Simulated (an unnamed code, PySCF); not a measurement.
Molecule: C5H8 (charge 0, singlet). 
Geometry from a B3LYP-D3(BJ)/def2-TZVP (unnamed code) optimisation:
```xyz
13

C      0.0000     0.0000     0.0000
C     -0.0042     0.7545     1.2698
C     -0.0040    -0.7717     1.2594
C      0.7672     0.0086    -1.2621
C     -0.7590     0.0085    -1.2671
H     -0.9167     1.2536     1.5717
H      0.9063     1.2537     1.5777
H     -0.9164    -1.2750     1.5546
H      0.9065    -1.2748     1.5605
H      1.2695    -0.9007    -1.5682
H      1.2693     0.9221    -1.5558
H     -1.2591    -0.9009    -1.5764
H     -1.2593     0.9220    -1.5641
```

Wanted: atomisation energy (electronic, to ground-state atoms), in eV. Cores are frozen in the correlated levels unless marked. Open shells are spin-unrestricted. No spin-orbit coupling. No relativistic terms. The coupled-cluster limit lacks core correlation, which all-electron functionals hold. CBS marks a two-point X^-3 extrapolation of the correlation energy; Hartree-Fock from the larger set. The bracket is a focal-point correction in the basis named.

| level | program | atomisation energy (eV) | minus last row | rough core time |
|---|---|---|---|---|
| HF/def2-TZVPD | PySCF | 41.49 | -14.11 | - |
| BHLYP-D4/def2-TZVPD | unnamed code + dftd4 | 54.27 | -1.33 | 28 s |
| BHLYP/def2-TZVPD | unnamed code | 54.01 | -1.59 | 28 s |
| TPSSh/def2-TZVPD | PySCF | 55.96 | 0.36 | - |
| M06-2X/def2-TZVPD | PySCF | 55.90 | 0.30 | - |
| wB97X-V/def2-TZVPD | unnamed code | 55.88 | 0.28 | 50 s |
| MP2/aug-cc-pVDZ | unnamed code | 53.02 | -2.58 | - |
| MP2/cc-pVDZ | unnamed code | 52.65 | -2.95 | - |
| CCSD/6-31G* | unnamed code | 50.80 | -4.80 | - |
| RI-MP2/CBS(cc-pVTZ,cc-pVQZ)+[CCSD(T)-MP2]/cc-pVTZ | unnamed code | 55.60 | 0.00 | - |

Core times are rough, on shared machines, summed over the molecules involved; a dash marks a level read off another run, or run on other hardware, by another program or under a memory cap.
